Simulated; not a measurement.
Input file:

```yaml
crystal:
  periodic: [false, false, false]
  atoms:
    - {symbol: Hf, position_ang: [0.000000, 0.000000, -0.109800]}
    - {symbol: N, position_ang: [0.000000, 0.000000, -2.142200]}
    - {symbol: Cl, position_ang: [0.000000, 0.000000, 2.252000]}
basis:
  gaussian: {orbitals: def2-SVP}
total_charge: 1
magnetization: {spin_polarized: true, initial_magnetization: 3}
hamiltonian: {xc: {name: PBE}}
output: {orbitals: {seedname: orbitals}}
```

```sh
$ dft run in.yaml --threads 1 --pin off --events-out ev --progress --plain --max-ram 2816MiB --backend cpu
```

(1) Roughly how long does this take on 1 thread of AMD EPYC 7R13, shared host, and how much host memory?

```
681 factors; their error is unknown
mean field evaluation 1: about -15252.8209 eV, gradient 8.9e1 eV
mean field evaluation 2: about -15009.6911 eV, gradient 1.1e2 eV
mean field evaluation 4: about -15211.5155 eV, gradient 1.1e2 eV
mean field evaluation 8: about -15296.0857 eV, gradient 5.5e-1 eV
mean field evaluation 16: about -15296.4733 eV, gradient 3.3e-3 eV
mean field evaluation 32: about -15296.0831 eV, gradient 7.8e0 eV
mean field evaluation 64: about -15296.0316 eV, gradient 3.7e-3 eV
mean field evaluation 96: about -15296.4606 eV, gradient 9.5e-1 eV
mean field evaluation 128: about -15295.6373 eV, gradient 6.9e-1 eV
mean field evaluation 160: about -15296.4607 eV, gradient 1.5e0 eV
mean field evaluation 192: about -15296.0298 eV, gradient 1.6e-1 eV
mean field -15296.47325544 eV, -562.1350238154 hartree, gradient 5.8e-6 eV, S^2 3.763522; 18 other end points of the search recorded, 0 dependent functions left out
reference -15296.47330530 eV, -562.1350256477 hartree; 19, 16 occupied and 45, 48 virtual orbitals, 681 factors
Total energy: -15296.47330530 eV, -562.1350256477 hartree
```

## Answers

(1) 27 s wall and 0.2 GiB.
